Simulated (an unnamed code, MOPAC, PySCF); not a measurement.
Bonds to the group Y in Y-Sb(OH)2. All species are isolated molecules in the gas phase. Each species was relaxed from one start; no search for lower structures was made at this level. In the def2 sets, heavy atoms carry core potentials. Strings in code marks are SMILES.

Quantity: electronic energy of homolysis of the metal–ligand bond (relaxed doublet parts, no counterpoise, zero-point or spin–orbit term), in eV. HF references are unrestricted for open shells and restricted for singlets. Semi-empirical values (MOPAC) are differences of heats of formation.

Level 1: B3LYP/6-31G* (LANL2DZ on Sb) // B3LYP-D3(BJ)/def2-SVP (PySCF)
Level 2: HF/def2-TZVPP // B3LYP-D3(BJ)/def2-SVP (unnamed code)
Level 3: AM1 // B3LYP-D3(BJ)/def2-SVP (MOPAC)
Level 4: PM7 // B3LYP-D3(BJ)/def2-SVP (MOPAC)

```
species                                  level 1  level 2  level 3  level 4
---------------------------------------  -------  -------  -------  -------
but-3-enyl: `C=CC[CH2][Sb]([OH])[OH]`       2.45      ___     1.61     1.74
cyclopentyl: `[OH][Sb]([OH])[CH]1CCCC1`     2.06      ___     1.18     1.15
isopropyl: `[OH][Sb]([CH](C)C)[OH]`         2.23     1.27     1.36      ___
```

### Question
Some entries are withheld; supply them.

### Answer

- but-3-enyl: `C=CC[CH2][Sb]([OH])[OH]`, level 2: 1.43
- cyclopentyl: `[OH][Sb]([OH])[CH]1CCCC1`, level 2: 1.19
- isopropyl: `[OH][Sb]([CH](C)C)[OH]`, level 4: 1.07
